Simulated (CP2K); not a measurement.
# O2F (SMILES [O]OF): PM3

Aim: the energy change on altering one bond length of O2F at PM3, from 2 runs. 

The calculation is run with CP2K 2026.2.

6 further runs of the same task are left out: 6 that didn't finish.

### Step 1. The system as given

The species is O2F (3 atoms), meant as a doublet with charge 0. SMILES: `[O]OF`. The coordinates come from a PBE0-D4/def2-TZVP relaxation.

Bond lengths: O1–O2 1.181 Å. A long bond or contact: O2–F3 1.573 Å.

### Step 2. A single-point energy at PM3

Input file run.inp:

```
&GLOBAL
 PROJECT_NAME run
 RUN_TYPE ENERGY
 PRINT_LEVEL MEDIUM
&END GLOBAL

&FORCE_EVAL
 METHOD Quickstep
 &DFT
  CHARGE 0
  MULTIPLICITY 2
  LSD T
  &QS
   METHOD PM3
   EPS_DEFAULT 1.0E-10
   &SE
    &COULOMB
     CUTOFF [angstrom] 50
     RC_RANGE [angstrom] 0
    &END COULOMB
    &EXCHANGE
     CUTOFF [angstrom] 50
     RC_RANGE [angstrom] 0
    &END EXCHANGE
   &END SE
  &END QS
  # cluster boundary conditions
  &POISSON
   PERIODIC NONE
   POISSON_SOLVER ANALYTIC
  &END POISSON
  &SCF
   SCF_GUESS ATOMIC
   EPS_SCF 1.0E-07
   MAX_SCF 80
   ADDED_MOS 2
   &DIAGONALIZATION
    ALGORITHM STANDARD
   &END DIAGONALIZATION
   &MIXING
    METHOD DIRECT_P_MIXING
    ALPHA 0.4
   &END MIXING
  &END SCF
  # extra output
  &PRINT
   &MOMENTS
    PERIODIC F
    REFERENCE COM
    MAX_MOMENT 1
   &END MOMENTS
   &MO ON
    ENERGIES T
    OCCUPATION_NUMBERS T
    NDIGITS 6
    &EACH
     QS_SCF 0
    &END EACH
    ADD_LAST NUMERIC
   &END MO
   &HIRSHFELD OFF
   &END HIRSHFELD
  &END PRINT
 &END DFT
 # structure
 &SUBSYS
  # box in angstrom
  &CELL
   ABC [angstrom] 12 10.8 11.1
   PERIODIC NONE
  &END CELL
  &COORD
   O      0.933400    -0.295440     0.482240
   O      0.133270     0.497870     0.127930
   F     -1.066650    -0.202430    -0.610160
  &END COORD
  &TOPOLOGY
   &CENTER_COORDINATES
   &END CENTER_COORDINATES
  &END TOPOLOGY
 &END SUBSYS
&END FORCE_EVAL
```

The run is started by

```console
$ OMP_NUM_THREADS=1 cp2k.psmp run.inp > run.out
```

What it wrote:

```text
CP2K| version string:                                       CP2K version 2026.2
[...]
 GLOBAL| Method name                                                        CP2K
[...]
 GLOBAL| Run type                                                         ENERGY
[...]
                             - Atoms:                                          3
[...]
                             - Spherical basis functions:                     12
[...]
 Number of electrons:                                                         10
[...]
     1 P_Mix/Diag. 0.40E+00    0.0     0.42638995       -34.9848940396 -3.50E+01
[...]
    30 DIIS/Diag.  0.46E-07    0.0     0.00000006       -37.5444700826 -7.82E-14
  *** SCF run converged in    30 steps ***
  Core-core repulsion energy [eV]:                            915.89612433812044
  Core Hamiltonian energy [eV]:                             -1712.13827976429116
  Two-electron integral energy [eV]:                         -450.78966336351436
  Electronic energy [eV]:                                   -1937.53311144604800
  Total energy [eV]:                                        -1021.63698710792778
  Atomic reference energy [eV]:                              1022.18617482371178
  Heat of formation [kcal/mol]:                                12.66457059194043
[...]
 SE_DIPOLE| Moment [Debye]         -1.17452046      -0.87064973      -0.74272251
 SE_DIPOLE| Derivative [a.u.]       0.00000000       0.00000000       0.00000000
 ENERGY| Total FORCE_EVAL ( QS ) energy [hartree]            -37.544470082574470
[...]
```

Wall time 0.24 s (1 thread of Arm Neoverse V2, shared host).

### Step 3. The distorted shape

Input file molecule.inp:

```
&FORCE_EVAL
 METHOD QS
 &DFT
  MULTIPLICITY 2
  UKS T
  ! Quickstep
  &QS
   METHOD PM3
   EPS_DEFAULT 1.0E-10
   &SE
    &COULOMB
     CUTOFF [angstrom] 50
     RC_RANGE [angstrom] 0
    &END COULOMB
    &EXCHANGE
     CUTOFF [angstrom] 50
     RC_RANGE [angstrom] 0
    &END EXCHANGE
   &END SE
  &END QS
  ! cluster boundary conditions
  &POISSON
   PERIODIC NONE
   POISSON_SOLVER ANALYTIC
  &END POISSON
  ! SCF settings
  &SCF
   SCF_GUESS ATOMIC
   EPS_SCF 1.0E-07
   MAX_SCF 40
   &OT
    MINIMIZER CG
    PRECONDITIONER FULL_SINGLE_INVERSE
   &END OT
   &OUTER_SCF
    EPS_SCF 1.0E-07
    MAX_SCF 10
   &END OUTER_SCF
  &END SCF
  &PRINT
   &MOMENTS
    PERIODIC F
    REFERENCE COM
    MAX_MOMENT 1
   &END MOMENTS
   &MO_CUBES
    NLUMO 3
    NHOMO -1
    WRITE_CUBE F
   &END MO_CUBES
   &HIRSHFELD OFF
   &END HIRSHFELD
  &END PRINT
 &END DFT
 &SUBSYS
  &CELL
   ABC 12.1 10.9 11.1
   PERIODIC NONE
  &END CELL
  &COORD
   O      1.053414    -0.414432     0.535384
   O      0.133270     0.497870     0.127930
   F     -1.066650    -0.202430    -0.610160
  &END COORD
  &TOPOLOGY
   &CENTER_COORDINATES
   &END CENTER_COORDINATES
  &END TOPOLOGY
 &END SUBSYS
&END FORCE_EVAL

&GLOBAL
 PROJECT_NAME molecule
 RUN_TYPE ENERGY
 PRINT_LEVEL MEDIUM
&END GLOBAL
```

The run is started by

```console
$ OMP_NUM_THREADS=1 cp2k.psmp molecule.inp > molecule.out
```

What it wrote:

```text
CP2K| version string:                                       CP2K version 2026.2
[...]
 GLOBAL| Method name                                                        CP2K
[...]
 GLOBAL| Run type                                                         ENERGY
[...]
                             - Atoms:                                          3
[...]
                             - Spherical basis functions:                     12
[...]
 Number of electrons:                                                         10
[...]
     1 OT CG       0.80E-01    0.0     0.20006950       -36.3839297710 -3.64E+01
[...]
    12 OT CG       0.84E+00    0.0     0.00000006       -37.5138573440 -1.99E-12
  *** SCF run converged in    12 steps ***
  Core-core repulsion energy [eV]:                            866.90044838307745
  Core Hamiltonian energy [eV]:                             -1700.78335133759560
  Two-electron integral energy [eV]:                         -373.84213834900095
  Electronic energy [eV]:                                   -1887.70442051209602
  Total energy [eV]:                                        -1020.80397212901858
  Atomic reference energy [eV]:                              1022.18617482371178
  Heat of formation [kcal/mol]:                                31.87435387975222
[...]
 SE_DIPOLE| Moment [Debye]         -0.63504563      -0.49228084      -0.40393470
 SE_DIPOLE| Derivative [a.u.]       0.00000000       0.00000000       0.00000000
 *** WARNING in qs_scf_post_se.F:140 :: Printing of MO cube files not ***
 *** implemented for Semi-Empirical method.                           ***
 ENERGY| Total FORCE_EVAL ( QS ) energy [hartree]            -37.513857344049285
[...]
```

Wall time 0.82 s (1 thread of Arm Neoverse V2, shared host).

### Step 4. Summary of results

At PM3:

| quantity | value |
| --- | --- |
| first shape: total energy | -37.54447 Eh |
| first shape: dipole moment | 1.64 D |
| first shape: HOMO energy (highest over α and β) | -12.77 eV |
| first shape: LUMO energy (lowest over α and β) | -1.38 eV |
| first shape: heat of formation | 12.7 kcal/mol |
| distorted shape: total energy | -37.51386 Eh |
| distorted shape: dipole moment | 0.90 D |
| distorted shape: heat of formation | 31.9 kcal/mol |
| energy change with the O1–O2 bond stretched from 1.181 to 1.358 Å | 0.833 eV |

In words: With the O1–O2 bond stretched from 1.181 to 1.358 Å the energy rises by 0.83 eV (80.4 kJ/mol). The first shape isn't relaxed at this level, so the change isn't measured from a minimum.
